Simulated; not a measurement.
Spin states of [hydrogen chloride]+, started from a rough parent molecule geometry. Each multiplicity (2, 4) was relaxed separately, from its own PBE0/def2-TZVP geometry; that of the doublet:

```xyz
2

Cl     0.6605     0.0095    -0.0113
H     -0.6605    -0.0095     0.0113
```

Charge 1. Energies are electronic, without zero-point terms. Only these multiplicities were tried. The multiplicity alone is fixed; the spatial state is the one that the search reached.

Results with frozen-core CCSD(T)/def2-TZVP (unrestricted):

```csv
state,ΔE (kcal/mol),<S²> of the reference,point group,bonding,Hessian
doublet,0.0,0.76,C∞v,same bonds,minimum
quartet,105.5,3.76,C∞v,"separated Cl + H (closest contact Cl···H 3.9 Å, total charge +1)",shallow minimum of a very loose contact (lowest mode 62 cm⁻¹)
```

- doublet: Distances (Å): Cl1–H2 1.320.
- quartet: Shortest distance (Å): Cl1···H2 3.89.

quartet: Which piece holds the charge and spin is not read from the run.
quartet: Distances between the pieces and their soft modes are only loosely converged.
